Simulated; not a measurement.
Geometry (Å), basis def2-TZVPD:
```xyz
12

C     -0.02784     0.07673     0.05478
C     -0.08889     0.83888     1.33004
C     -0.01253    -0.71528     1.30288
C      0.75722     0.00669    -1.21025
C     -0.77765     0.01328    -1.22695
H      0.91531     1.23209     1.56079
H     -0.90142    -1.28826     1.58275
H      0.91259    -1.26192     1.51821
H      1.25888    -0.91323    -1.50846
H      1.26283     0.90617    -1.55641
H     -1.27313    -0.91059    -1.51956
H     -1.27686     0.91401    -1.58035
```

Output of a run of the program:

```
Functional definition: wB97M-V
integrals: 0.20 GiB planned
1227 factors; their error is unknown
integrals: 0.24 GiB planned
482 factors; integrals over basis functions are off by at most 4.8e-6 eV
mean field: 2.15 GiB planned
mean field evaluation 1: about -5291.4685 eV, gradient 3.5e1 eV
mean field evaluation 2: about -5292.4647 eV, gradient 3.0e1 eV
mean field evaluation 4: about -5294.7707 eV, gradient 1.8e0 eV
mean field evaluation 8: about -5294.7891 eV, gradient 1.0e-1 eV
mean field evaluation 16: about -5294.7479 eV, gradient 1.5e-3 eV
mean field -5294.74787805 eV, -194.5783956092 hartree, gradient 6.5e-5 eV, S^2 0.000000; 0 other end points of the search recorded, 0 dependent functions left out
the calculation of the forces begins
reference -5294.74794937 eV, -194.5783982302 hartree; 19, 19 occupied and 229, 229 virtual orbitals, 1227 factors
Total energy: -5294.74794937 eV, -194.5783982302 hartree
Atom 0 at    -0.027843     0.076727     0.054778 Å, force    -0.029417     0.003254    -0.123059 eV/Å
Atom 1 at    -0.088892     0.838881     1.330042 Å, force     0.084307    -0.043985    -0.018866 eV/Å
Atom 2 at    -0.012530    -0.715279     1.302882 Å, force    -0.037499    -0.105255     0.045310 eV/Å
Atom 3 at     0.757216     0.006687    -1.210246 Å, force     0.011421     0.043162    -0.001251 eV/Å
Atom 4 at    -0.777652     0.013277    -1.226949 Å, force    -0.003821    -0.002006     0.006128 eV/Å
Atom 5 at     0.915313     1.232090     1.560794 Å, force    -0.045605    -0.041369    -0.026898 eV/Å
Atom 6 at    -0.901421    -1.288262     1.582746 Å, force     0.042349     0.071158    -0.033831 eV/Å
Atom 7 at     0.912587    -1.261924     1.518210 Å, force    -0.026377     0.084142    -0.009142 eV/Å
Atom 8 at     1.258883    -0.913233    -1.508459 Å, force    -0.039178     0.017629     0.060632 eV/Å
Atom 9 at     1.262831     0.906165    -1.556415 Å, force    -0.039908    -0.017278     0.021895 eV/Å
Atom 10 at    -1.273130    -0.910594    -1.519563 Å, force     0.036909     0.013766     0.029862 eV/Å
Atom 11 at    -1.276859     0.914007    -1.580354 Å, force     0.046819    -0.023218     0.049220 eV/Å
Dipole moment:     0.337247    -0.628747    -0.906675 e Å
```

### Question
Write an input that produces this run.

### Answer
One answer among several that fit: 
Input:
```yaml
crystal:
  periodic: [false, false, false]
  atoms:
    - {symbol: C, position_ang: [-0.02784272, 0.07672693, 0.05477787]}
    - {symbol: C, position_ang: [-0.08889168, 0.83888068, 1.33004228]}
    - {symbol: C, position_ang: [-0.01253030, -0.71527917, 1.30288250]}
    - {symbol: C, position_ang: [0.75721562, 0.00668667, -1.21024639]}
    - {symbol: C, position_ang: [-0.77765176, 0.01327665, -1.22694930]}
    - {symbol: H, position_ang: [0.91531343, 1.23209040, 1.56079430]}
    - {symbol: H, position_ang: [-0.90142096, -1.28826233, 1.58274551]}
    - {symbol: H, position_ang: [0.91258719, -1.26192393, 1.51820960]}
    - {symbol: H, position_ang: [1.25888284, -0.91323288, -1.50845941]}
    - {symbol: H, position_ang: [1.26283121, 0.90616505, -1.55641461]}
    - {symbol: H, position_ang: [-1.27312957, -0.91059355, -1.51956341]}
    - {symbol: H, position_ang: [-1.27685927, 0.91400673, -1.58035391]}
basis:
  gaussian:
    orbitals: def2-TZVPD
hamiltonian:
  xc: {name: wB97M-V}
total_charge: -1
output: {forces: true}
```
